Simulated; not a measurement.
An input:

```yaml
crystal:
  lattice:
    - [-1.9561575524, 1.9596447933, 1.5866661083]
    - [1.9596447933, -1.9561575524, 1.5866661083]
    - [1.9551435806, 1.9551435806, -1.5824389865]
  atoms:
    - { symbol: Pa, position: [0.0, 0.0, 0.0] }
hamiltonian:
  xc: lda
  pseudopotentials:
    kind: paw
    paw:
      Pa: "pseudopotentials/Pa.paw"
basis:
  ecutwfc: 420
  fft_grid_basis: typed
kpoints:
  mp_grid: { grid: [21, 21, 19], shift: [0, 0, 0] }
magnetization:
  spin_polarized: false
scf:
  occupations: { method: fermi_dirac, width: 0.1 }
```

and its output:

```
Warning: the record states the generating functional pbe (its physics header spells it `PBE`), which answers neither for hamiltonian.xc's functional nor for the lda family's — results may be inconsistent (PPs are generated against a specific XC)
band count auto-derived: 16 (N_el = 13.0; filled up to band 7; 11 by the electrons, moments and atoms)
Engine: dft, x86_64-unknown-linux-gnu
Pseudopotentials: kind: paw
Pseudopotential: Pa, paw, valence charge 13, recommended cutoff 420 eV (normal) 
Functional definition: SPW92
  exchange = slater_x
  correlation = pw_c
Crystal: 1 atoms, lattice volume = 24.317 Å³
Basis set: ecut = 420 eV, 493 PW (Γ)
Bands: 16, of which v1, the nominal top of the filled ones, is band 7 counted from 1 (6 counted from 0)
Symmetry: 4 space group operations
Space group: C2/m (ITA 12), of the structure as read, at distance tolerance 2.9e-5 Å
k-points: 2200 of 8379
Non-local potential: Pa, projectors of the file, l = 0: 3, l = 1: 2, l = 2: 2, l = 3: 3
PAW form: soft (Blöchl's): semilocal exchange-correlation on the pseudo side does not see the compensation charge
PAW frozen core: Pa, regenerated for the run's functional, and the local potential with it (the file was generated under x = pbe(κ = 0.804, μ = 0.2195149727645171), c = pbe(β = 0.06672455060314922))
PAW one-centre angular grid: Pa, 590 points (default); XC on 64 Gauss nodes
Initial density: superposition of atomic densities (neutral atoms: chi_scale 0, normalization atom), corrected by the library's trained network
Initial wavefunctions: pseudopotential atomic-orbital guess
Functional: x = slater, c = lda
SCF iter   1: F=—  HF=-13278.876327 eV  |F-HF|=—  |Δ(HF+E_count)|=         —  Δρ=1.15e-2  dr2=1.22e-2  ethr=1.77e-3  ⟨swp⟩=5.7  Hψ=205040  notcnv=0
SCF iter   2: F=—  HF=-13278.875505 eV  |F-HF|=—  |Δ(HF+E_count)|=   8.22e-4  Δρ=6.47e-3  dr2=4.14e-3  ethr=9.40e-5  ⟨swp⟩=1.0  Hψ=52800  notcnv=0
SCF iter   3: F=—  HF=-13278.875266 eV  |F-HF|=—  |Δ(HF+E_count)|=   2.39e-4  Δρ=6.49e-4  dr2=8.74e-5  ethr=3.18e-5  ⟨swp⟩=1.5  Hψ=37937  notcnv=0
SCF iter   4: F=—  HF=-13278.875235 eV  |F-HF|=—  |Δ(HF+E_count)|=   3.06e-5  Δρ=1.98e-4  dr2=8.40e-6  ethr=6.72e-7  ⟨swp⟩=2.4  Hψ=48607  notcnv=0
iter 5 did not close the SCF: its close was put off for the readings that it lacked (scf_convergence_deferred on its scf_iter line)
SCF iter   5: F=-13278.875233 eV  HF=-13278.875233 eV  |F-HF|=2.09e-8  |Δ(HF+E_count)|=   2.46e-6  Δρ=1.74e-5  dr2=5.00e-8  ethr=6.46e-8  ⟨swp⟩=2.2  Hψ=45494  notcnv=0
SCF iter   6: F=-13278.875233 eV  HF=-13278.875233 eV  |F-HF|=1.20e-10  |Δ(HF+E_count)|=  7.26e-10  Δρ=2.17e-6  dr2=6.80e-10  ethr=3.84e-10  ⟨swp⟩=1.0  Hψ=95556  notcnv=0
SCF 1 converged in 6 iterations: F = -13278.875233 eV  dr2 = 6.80e-10
SCF converged after 6 iterations
Free energy (F): -13278.875233 eV
Harris-Foulkes:  -13278.875233 eV  (|F-HF|=1.20e-10)
Internal energy: -13278.794988 eV  (E = F + TS)
E sigma→0 (E₀):  -13278.835111 eV
Entropy (-TS):   -0.080244 eV (-80.244 meV/atom)
Fermi energy:    20.348568 eV
--- Per-component energies (eV) ---
  E_band       = 65.870425
  E_kinetic    = 252.674772
  E_local      = -278.502599  (includes V_loc(G=0)·N_el)
  E_nonlocal   = 195.012128
  E_hartree    = 91.466155
  E_xc         = -235.708070
  E_vxc        = -181.256390  (∫ρ·V_xc dr)
  E_paw        = -12093.177419  (= ΣΔE_a)
  E_vpaw       = -104.989549  (= ΣTr[D̂ρ^β])
  E_aug_tail   = 0.000004  (compensation charges beyond the density's cutoff)
  E_ewald      = -1210.832157
  E_core_change = 0.272197  (= ΣΔE_core)
  E_smearing   = -0.080244  (= −TS)
  E_closure    = 0.000000  (closes the sum)
  Σ components = -13278.875233   (vs F -13278.875233, Δ=0.00e0)
```

Time and hardware: the run behind this took 5.3 s of wall time on 4 threads (processor not recorded). The program was a development build.
